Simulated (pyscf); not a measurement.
NH₃ + H₂N–SiH₂–F -> H₂N–SiH₂–F + NH₃ (four-centre exchange; singlet surface; H–N, N–Si broken, N–Si, H–N formed). PySCF, gas phase, ωB97X-D3(BJ)/def2-SVP geometries. Correlated levels are frozen-core, on RHF or UHF. ΔMP2 is the change of the MP2 total energy from the triple- to the quadruple-zeta basis. Energies in kcal/mol from the separated reactants.

```csv
level,barrier,reaction energy
PBE0-D3(BJ)/def2-TZVP,20.2,0.0
ωB97M-D3(BJ)/def2-TZVP,…,0.0
HF/def2-TZVP,42.6,0.0
MP2/def2-QZVPP,24.8,0.0
CCSD/def2-TZVPP,28.6,0.0
CCSD(T)/def2-TZVPP,26.0,0.0
CCSD(T)/def2-TZVPP + ΔMP2(QZVPP),…,0.0
```

Question: Fill in the missing entries.

Answer: 
- ωB97M-D3(BJ)/def2-TZVP, barrier: 23.7
- CCSD(T)/def2-TZVPP + ΔMP2(QZVPP), barrier: 26.3

On the reactant side the descent ends in an adduct with a N–Si contact, 12.3 kcal/mol over the separated species and 11.0 kcal/mol under the saddle at ωB97X-D3(BJ)/def2-TZVP. What is counted as formed (N–Si) is already present as a longer contact in the reactant adduct; forming that adduct is a step of its own. At ωB97X-D3(BJ)/def2-TZVP the barrier from the zero used here is 23.2 kcal/mol. This is the saddle that the search found; another between the same sides may lie lower. The CCSD(T) − MP2 part came from the unnamed code, without density fitting, on the same reference.
